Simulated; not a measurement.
Energy landscape of H2N, doublet: map of symmetric stretch and bend. Scanned: N-H bond length and H-N-H angle.

Level of theory: the program with UHF/cc-pVDZ.

Energy in kJ/mol above the lowest grid point; x is the N-H bond length (Å), y the H-N-H angle (°).

```
|#+++*#@@@@@|
|#+=++#@@@@@|
|*+==+*%@@@@|
|*=--=+#@@@@|
|+-::-=*#@@@|
|=:..:-+*%@@|
|-.  ..-+#%@|
|-.   .-=*#@|
|-.   .:=+#@|
|=.   .:=+#@|
|+-....-=*#@|
|#+-::-=+#%@|
```
Scale: ten equal steps from 0.0 (start of ' ') to 309.0 (end of '@'), in the order ' .:-=+*#%@'; x runs from 0.880 to 1.39, y from 70.0 (bottom) to 180 (top).

Values above 309 kJ/mol are shown as the top step.

Where are the minima of this surface on the grid?

Points that lie below all their neighbours on the grid: x = 1.03, y = 100.16 (0.0 kJ/mol).
